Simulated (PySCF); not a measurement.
The scaffold CF3-X carries different groups X. All species are isolated molecules in the gas phase. Strings in code marks are SMILES.

Level of theory: ωB97X-D3(BJ)/def2-TZVP // B3LYP-D3(BJ)/def2-TZVP (PySCF). Excitations are Tamm–Dancoff values on a coarser integration grid. The basis has no diffuse functions, so Rydberg states are missing or too high.

| species | S1–T1 gap (TDA) (eV) | HOMO–LUMO gap (eV) | dipole moment (D) |
|---|---|---|---|
| X = fluoro (`FC(F)(F)F`) | – | 19.98 | 0.00 |
| X = chloro | 1.00 | 14.96 | 0.39 |
| X = hydroxy | 0.47 | 15.82 | 2.03 |
| X = selanyl | 0.57 | 11.36 | 1.47 |
